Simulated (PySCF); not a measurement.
Species: C2H2F2OS.
Geometry (PBE0-D3(BJ)/def2-SVP, Å), atoms numbered from 1 in this order:
```
atom  x, y, z in Å
F1    -1.999   -0.848   -0.241
C2    -1.022    0.004    0.040
F3    -1.319    1.190   -0.483
O4     0.115   -0.502   -0.585
C5     1.327   -0.142   -0.156
S6     1.706    0.876    1.041
H7    -0.871    0.099    1.127
H8     2.075   -0.669   -0.765
```

The closed-shell ground state was solved at several levels (PySCF, density fitting, gas phase, non-relativistic).

```json
{"level": "PBE0/def2-SVPD", "basis functions": "152", "HOMO (eV)": "-7.46", "LUMO (eV)": "-2.33", "gap (eV)": "5.13", "dipole (D)": "1.09"}
{"level": "PBE0/pcSseg-2", "basis functions": "251", "HOMO (eV)": "-7.39", "LUMO (eV)": "-2.26", "gap (eV)": "5.13", "dipole (D)": "1.09"}
```

(1) Estimate the row for PBE0/pcSseg-1, a basis of 119 functions; the other rows only guide the guess.

(2) How much does the basis alone move the frontier levels among the 3 PBE0 rows (the withheld one included)?

(3) How far do the dipole and the HOMO energy spread over the levels?

Answers

(1) HOMO -7.41 eV, LUMO -2.24 eV, gap 5.17 eV, dipole 1.09 D.

(2) The HOMO by 0.07 eV and the LUMO by 0.09 eV. By rising basis size (HOMO, LUMO in eV): pcSseg-1 -7.41, -2.24; def2-SVPD -7.46, -2.33; pcSseg-2 -7.39, -2.26.

(3) The dipole runs from 1.09 to 1.09 D (mean 1.09 D) and the HOMO from -7.46 to -7.39 eV.

One conformer stands for the species.

Wall-clock times with 8 atoms in the input: PBE0/pcSseg-1 NMR shielding, 7.6 s; PBE0/pcSseg-2 NMR shielding, 21 s; TDDFT PBE0/def2-SVPD, 33 s. They ran on one thread (processor not recorded). This isn't a like-for-like benchmark.
